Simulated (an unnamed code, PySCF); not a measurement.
System: sum formula H4BSiO2, charge 0, multiplicity 2. It need not be the lowest isomer of its formula. 
Geometry from a B3LYP-D3(BJ)/def2-TZVP (unnamed code) optimisation:
SMILES: B([SiH2])(O)O
```xyz
8

O     -1.4062    -0.9050     0.1895
B     -0.5023     0.1091     0.1019
O     -0.9532     1.3947     0.2586
Si     1.4040    -0.3540    -0.3360
H     -2.3030    -0.5922     0.3688
H     -0.2763     2.0744     0.2033
H      1.9057    -1.6888     0.0622
H      2.4046     0.6996    -0.0243
```
Charge 0, spin multiplicity 2.


Property: enthalpy of formation at 298 K (from the atomisation energy, B3LYP-D3(BJ)/def2-TZVP harmonic zero-point and thermal terms from PySCF, and the atoms' enthalpies of formation in the G2/97 table, which holds older values for B and Si; no spin-orbit terms, and no core term in the frozen-core levels), in kcal/mol. Correlated levels leave the core frozen unless marked. Open shells are spin-unrestricted. Spin-orbit coupling is left out. Non-relativistic. The coupled-cluster limit lacks core correlation, which all-electron functionals hold. Basis-set limits of correlation are two-point, X^-3; Hartree-Fock from the larger set (for Q and 5 zeta extrapolated as (X+1)exp(-9√X)).

| level | program | enthalpy of formation at 298 K (kcal/mol) |
|---|---|---|
| HF/aug-cc-pV(D+d)Z | unnamed code | 95.5 |
| PBE-D3(BJ)/def2-TZVPD | unnamed code + dftd3 | -116.6 |
| r2SCAN-D3(BJ)/def2-TZVPD | unnamed code + dftd3 | -109.8 |
| r2SCAN0-D4/def2-TZVPD | unnamed code + dftd4 | -95.0 |
| B2GP-PLYP-D4/def2-TZVPD | unnamed code + dftd4 | -93.8 |
| MP2/cc-pV(5+d)Z | unnamed code | -116.5 |
| CCSD/CBS(aug-cc-pV(T+d)Z,aug-cc-pV(Q+d)Z) | unnamed code | -92.3 |
| CCSD(T)/aug-cc-pV(T+d)Z | unnamed code | -87.6 |
| CCSD(T)/aug-cc-pV(Q+d)Z | unnamed code | -97.8 |
| CCSD(T)/CBS(cc-pV(Q+d)Z,cc-pV(5+d)Z) | unnamed code | -103.0 |
